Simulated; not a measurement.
# Nudged elastic band run: H6OSi2

input.yaml

```yaml
crystal:
  periodic: [false, false, false]
  atoms:
    - { symbol: Si, position_ang: [-0.894463, -0.527487, 0.039828] }
    - { symbol: Si, position_ang: [0.825453, 1.056492, 0.293664] }
    - { symbol: O, position_ang: [-0.29069, -1.994474, -0.489707] }
    - { symbol: H, position_ang: [0.195944, -1.983452, -1.319069] }
    - { symbol: H, position_ang: [-1.925587, 0.027161, -0.898241] }
    - { symbol: H, position_ang: [-1.546192, -0.803, 1.350987] }
    - { symbol: H, position_ang: [0.270129, 2.380186, 0.71837] }
    - { symbol: H, position_ang: [1.821815, 0.600525, 1.311858] }
    - { symbol: H, position_ang: [1.543492, 1.244147, -1.00779] }
basis:
  gaussian: { orbitals: def2-SVP }
hamiltonian:
  xc: pbe0
  dispersion: d4
neb:
  order_check: false
  images: 7
  f_tol: 0.03
  max_iterations: 60
  final_atoms:
    - { symbol: Si, position_ang: [-1.44154653, -1.33196749, -0.15571903] }
    - { symbol: Si, position_ang: [1.21779961, 1.08212991, 0.10859297] }
    - { symbol: O, position_ang: [-1.04891801, -2.56246695, -0.98354526] }
    - { symbol: H, position_ang: [0.36860386, -0.12176341, -0.21761852] }
    - { symbol: H, position_ang: [-2.15144861, -0.14145145, -0.70751094] }
    - { symbol: H, position_ang: [-1.34404864, -1.25317615, 1.33126588] }
    - { symbol: H, position_ang: [0.31093693, 2.26079217, 0.18888663] }
    - { symbol: H, position_ang: [1.87414807, 0.82990854, 1.42024184] }
    - { symbol: H, position_ang: [2.21437432, 1.23809282, -0.98469355] }
  initial_path:
    images:
      - { positions_ang: [[-0.894463, -0.527487, 0.039828], [0.825453, 1.056492, 0.293664], [-0.29069, -1.994474, -0.489707], [0.195944, -1.983452, -1.319069], [-1.925587, 0.027161, -0.898241], [-1.546192, -0.803, 1.350987], [0.270129, 2.380186, 0.71837], [1.821815, 0.600525, 1.311858], [1.543492, 1.244147, -1.00779]] }
      - { positions_ang: [[-0.96204736, -0.57922286, 0.04195247], [0.84960042, 0.99376393, 0.24415287], [-0.30981164, -1.93238837, -0.58962819], [0.27412088, -1.69597508, -1.1695741], [-2.02160966, 0.01289181, -0.8047133], [-1.53633271, -0.88907167, 1.36496435], [0.281121, 2.31868736, 0.56930679], [1.7703509, 0.61289252, 1.32748777], [1.65450917, 1.15852036, -0.98404867]] }
      - { positions_ang: [[-1.02963172, -0.63095872, 0.04407693], [0.87374785, 0.93103585, 0.19464174], [-0.32893328, -1.87030274, -0.68954937], [0.35229777, -1.40849816, -1.0200792], [-2.11763232, -0.00137737, -0.71118559], [-1.52647343, -0.97514335, 1.3789417], [0.29211299, 2.25718871, 0.42024358], [1.71888679, 0.62526005, 1.34311753], [1.76552635, 1.07289372, -0.96030733]] }
      - { positions_ang: [[-1.09721608, -0.68269457, 0.0462014], [0.89789527, 0.86830778, 0.14513062], [-0.34805492, -1.8082171, -0.78947056], [0.43047465, -1.12102124, -0.8705843], [-2.21365499, -0.01564656, -0.61765789], [-1.51661414, -1.06121502, 1.39291905], [0.30310499, 2.19569007, 0.27118037], [1.66742269, 0.63762757, 1.3587473], [1.87654352, 0.98726708, -0.936566]] }
      - { positions_ang: [[-1.16480044, -0.73443043, 0.04832587], [0.9220427, 0.8055797, 0.09561949], [-0.36717656, -1.74613147, -0.88939174], [0.50865154, -0.83354432, -0.7210894], [-2.30967765, -0.02991575, -0.52413019], [-1.50675485, -1.1472867, 1.4068964], [0.31409699, 2.13419143, 0.12211716], [1.61595859, 0.6499951, 1.37437707], [1.9875607, 0.90164043, -0.91282466]] }
      - { positions_ang: [[-1.23398696, -0.88381469, -0.00268536], [0.99598192, 0.87471726, 0.09886286], [-0.53761192, -1.95021534, -0.91293012], [0.47363962, -0.65559909, -0.59522168], [-2.27012039, -0.05779967, -0.56997537], [-1.4660783, -1.17375906, 1.38798877], [0.31330698, 2.16584161, 0.13880952], [1.68050596, 0.69497346, 1.38584326], [2.0442641, 0.98575353, -0.93079188]] }
      - { positions_ang: [[-1.30317348, -1.03319896, -0.05369658], [1.06992115, 0.94385481, 0.10210623], [-0.70804729, -2.15429921, -0.9364685], [0.4386277, -0.47765386, -0.46935396], [-2.23056313, -0.0856836, -0.61582056], [-1.42540175, -1.20023142, 1.36908114], [0.31251696, 2.1974918, 0.15550189], [1.74505333, 0.73995182, 1.39730945], [2.10096751, 1.06986663, -0.94875911]] }
      - { positions_ang: [[-1.37236001, -1.18258322, -0.10470781], [1.14386038, 1.01299236, 0.1053496], [-0.87848265, -2.35838308, -0.96000688], [0.40361578, -0.29970864, -0.34348624], [-2.19100587, -0.11356753, -0.66166575], [-1.3847252, -1.22670379, 1.35017351], [0.31172695, 2.22914199, 0.17219426], [1.8096007, 0.78493018, 1.40877564], [2.15767091, 1.15397972, -0.96672633]] }
      - { positions_ang: [[-1.44154653, -1.33196749, -0.15571903], [1.21779961, 1.08212991, 0.10859297], [-1.04891801, -2.56246695, -0.98354526], [0.36860386, -0.12176341, -0.21761852], [-2.15144861, -0.14145145, -0.70751094], [-1.34404864, -1.25317615, 1.33126588], [0.31093693, 2.26079217, 0.18888663], [1.87414807, 0.82990854, 1.42024184], [2.21437432, 1.23809282, -0.98469355]] }
```

Run as:

```bash
$ dft run input.yaml --threads 2 --pin off --max-ram 3072MiB --backend cpu --events-out ev --progress --plain --runs-dir out
```

Output, in part (warnings, iteration lines, the closing report on the highest movable image, with atoms numbered from 0):

```
NEB end point (image 0): max|allowed force component| = 1.130e-2 eV/Å (the criterion of neb.relax_end_points is 1.000e-2)
NEB end point (image 8): max|allowed force component| = 2.161e-2 eV/Å (the criterion of neb.relax_end_points is 1.000e-2)
NEB iter   1: max|band force component| = 6.068e0 eV/Å  barrier→ = 3.4195 eV  barrier← = 1.4065 eV  Δτ_max = 0.2000 Å  (205 SCF iters)
NEB iter   2: max|band force component| = 1.843e0 eV/Å  barrier→ = 3.0889 eV  barrier← = 1.0758 eV  Δτ_max = 0.1195 Å  (182 SCF iters)
NEB iter   3: max|band force component| = 8.499e-1 eV/Å  barrier→ = 3.0395 eV  barrier← = 1.0265 eV  Δτ_max = 0.0827 Å  (172 SCF iters)
NEB iter   4: max|band force component| = 6.514e-1 eV/Å  barrier→ = 3.0437 eV  barrier← = 1.0307 eV  Δτ_max = 0.0511 Å  (157 SCF iters)
NEB iter   5: max|band force component| = 6.904e-1 eV/Å  barrier→ = 3.0174 eV  barrier← = 1.0044 eV  CI = image 5  Δτ_max = 0.1386 Å  (157 SCF iters)
NEB iter   6: max|band force component| = 1.444e0 eV/Å  barrier→ = 3.0857 eV  barrier← = 1.0726 eV  CI = image 5  Δτ_max = 0.0712 Å  (165 SCF iters)
NEB iter   7: max|band force component| = 4.661e-1 eV/Å  barrier→ = 3.0950 eV  barrier← = 1.0820 eV  CI = image 5  Δτ_max = 0.0752 Å  (161 SCF iters)
NEB iter   8: max|band force component| = 1.953e-1 eV/Å  barrier→ = 3.0932 eV  barrier← = 1.0802 eV  CI = image 5  Δτ_max = 0.0912 Å  (158 SCF iters)
NEB iter   9: max|band force component| = 2.941e-1 eV/Å  barrier→ = 3.0891 eV  barrier← = 1.0761 eV  CI = image 5  Δτ_max = 0.0457 Å  (160 SCF iters)
NEB iter  10: max|band force component| = 3.008e-1 eV/Å  barrier→ = 3.0859 eV  barrier← = 1.0728 eV  CI = image 5  Δτ_max = 0.0229 Å  (157 SCF iters)
NEB iter  11: max|band force component| = 1.477e-1 eV/Å  barrier→ = 3.0842 eV  barrier← = 1.0712 eV  CI = image 5  Δτ_max = 0.0456 Å  (161 SCF iters)
NEB iter  12: max|band force component| = 1.473e-1 eV/Å  barrier→ = 3.0810 eV  barrier← = 1.0680 eV  CI = image 5  Δτ_max = 0.0456 Å  (155 SCF iters)
NEB iter  13: max|band force component| = 1.076e-1 eV/Å  barrier→ = 3.0782 eV  barrier← = 1.0651 eV  CI = image 5  Δτ_max = 0.0912 Å  (157 SCF iters)
NEB iter  14: max|band force component| = 1.417e-1 eV/Å  barrier→ = 3.0736 eV  barrier← = 1.0606 eV  CI = image 5  Δτ_max = 0.0912 Å  (160 SCF iters)
NEB iter  15: max|band force component| = 1.049e-1 eV/Å  barrier→ = 3.0709 eV  barrier← = 1.0578 eV  CI = image 5  Δτ_max = 0.0891 Å  (159 SCF iters)
NEB iter  16: max|band force component| = 1.316e-1 eV/Å  barrier→ = 3.0694 eV  barrier← = 1.0563 eV  CI = image 5  Δτ_max = 0.0445 Å  (159 SCF iters)
NEB iter  17: max|band force component| = 2.930e-1 eV/Å  barrier→ = 3.0687 eV  barrier← = 1.0556 eV  CI = image 5  Δτ_max = 0.0223 Å  (158 SCF iters)
NEB iter  18: max|band force component| = 5.674e-2 eV/Å  barrier→ = 3.0685 eV  barrier← = 1.0554 eV  CI = image 5  Δτ_max = 0.0439 Å  (159 SCF iters)
NEB iter  19: max|band force component| = 4.488e-2 eV/Å  barrier→ = 3.0683 eV  barrier← = 1.0553 eV  CI = image 5  Δτ_max = 0.0228 Å  (160 SCF iters)
NEB iter  20: max|band force component| = 3.181e-2 eV/Å  barrier→ = 3.0683 eV  barrier← = 1.0552 eV  CI = image 5  Δτ_max = 0.0281 Å  (150 SCF iters)
NEB iter  21: max|band force component| = 2.136e-2 eV/Å  barrier→ = 3.0682 eV  barrier← = 1.0552 eV  CI = image 5  Δτ_max = 0.0000 Å  (316 SCF iters)
Total energy: -17882.08946040 eV, -657.1546667541 hartree
Atom 0 at    -1.139205    -0.788877    -0.105667 Å, force     0.000780    -0.000571    -0.000867 eV/Å
Atom 1 at     0.984233     0.754588     0.118285 Å, force    -0.000719     0.000016    -0.000119 eV/Å
Atom 2 at    -0.426371    -2.076667    -0.693106 Å, force     0.000906    -0.001179     0.000143 eV/Å
Atom 3 at     0.470322    -0.891218    -0.403844 Å, force    -0.000403     0.000297     0.000405 eV/Å
Atom 4 at    -1.933125     0.163374    -0.940152 Å, force    -0.000253     0.001010     0.000014 eV/Å
Atom 5 at    -1.558499    -0.659891     1.323131 Å, force    -0.000776     0.000723     0.000337 eV/Å
Atom 6 at    -0.009825     1.759428     0.619881 Å, force     0.000287    -0.000246     0.000454 eV/Å
Atom 7 at     1.972632     0.458105     1.194038 Å, force     0.000526    -0.000193    -0.000216 eV/Å
Atom 8 at     1.639740     1.281256    -1.112666 Å, force    -0.000349     0.000144    -0.000150 eV/Å
Dipole moment:    -0.063306     0.563243     0.216262 e Å
```

The run converged. A structure lower than the last end lies on the path between it and the top, so the climb from that side starts below the end, which may itself be a saddle point or a shallow side well. Neighbouring images differ by up to 1.4 eV, so the band resolves the path poorly. A vibrational analysis at the climbing image gives one clearly imaginary mode, 1439i cm⁻¹: a first-order saddle point. The orbitals stay closed-shell, which can raise the energy where a bond breaks towards radicals; this wasn't checked here.

Final band (atoms are numbered from 1 in the order of the input):

```
image  path coordinate (Å)  energy (kJ/mol)  Si1–Si2 (Å)  O3–H4 (Å)  Si2–H4 (Å)
    0                 0.00              0.0         2.35       0.96        3.50
    1                 0.43              1.2         2.35       0.96        3.27
    2                 0.87              9.6         2.34       0.96        2.94
    3                 1.30             54.3         2.36       0.97        2.53
    4                 1.74            164.9         2.48       1.06        2.15
    5                 2.17            296.0         2.63       1.51        1.80
    6                 3.13            196.9         3.16       2.55        1.52
    7                 4.10            193.5         3.41       2.90        1.51
    8                 5.06            194.2         3.60       2.92        1.51
```

The run took 3.9 min on 2 threads of Intel(R) Xeon(R) Platinum 8259CL CPU @ 2.50GHz (Skylake/Cascade Lake), on a shared host, peak memory 0.17 GiB.
